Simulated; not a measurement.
CH, multiplicity 2 (the spin of the measured ground state), most abundant isotopes (1.0078 and 12.0000 u). Constants from fifth-degree fits in 1/R to seven points on the lowest solution found; no spin–orbit coupling, no relativity up to Kr; ω_e x_e and α_e move by some per cent with the fit.

Correlated levels freeze the cores.

Run with an electronic-structure code.

Total energies (hartree; each atom in its lowest state at that level) and vibrational constants (cm⁻¹):

```csv
level,E(CH) at r_e,E(H),E(C),ω_e,ω_e x_e
PBE/def2-TZVPP,-38.430536,-0.499616,-37.795970,2727,60
B3LYP/def2-TZVPP,-38.497535,-0.502154,-37.859478,2828,59
wB97M-V/def2-TZVPP,-38.474684,-0.494111,-37.846388,2869,56
CCSD(T)/def2-QZVPP,-38.418518,-0.499983,-37.786508,2848,64
```

Problem. Work out D_e and D₀ in eV.

Solution. 
D_e = E(H) + E(C) − E(molecule), times 27.2114 eV; D₀ = D_e − (ω_e/2 − ω_e x_e/4)/8065.54.
- PBE/def2-TZVPP: D_e = 3.672, zero point 0.167, D₀ = 3.505 eV, 0.04 eV from the measured value
- B3LYP/def2-TZVPP: D_e = 3.698, zero point 0.173, D₀ = 3.525 eV, 0.06 eV from the measured value
- wB97M-V/def2-TZVPP: D_e = 3.651, zero point 0.176, D₀ = 3.475 eV, 0.01 eV from the measured value
- CCSD(T)/def2-QZVPP: D_e = 3.593, zero point 0.175, D₀ = 3.418 eV, -0.05 eV from the measured value
Measured D₀ = 3.469 eV [from 0 K enthalpies of formation in NIST CCCBDB]; it holds the spin–orbit terms that these runs lack.

Doubts at one or more of the structures used: a spin-contaminated determinant (CCSD(T)/def2-QZVPP); T1 above 0.05 (CCSD(T)/def2-QZVPP).
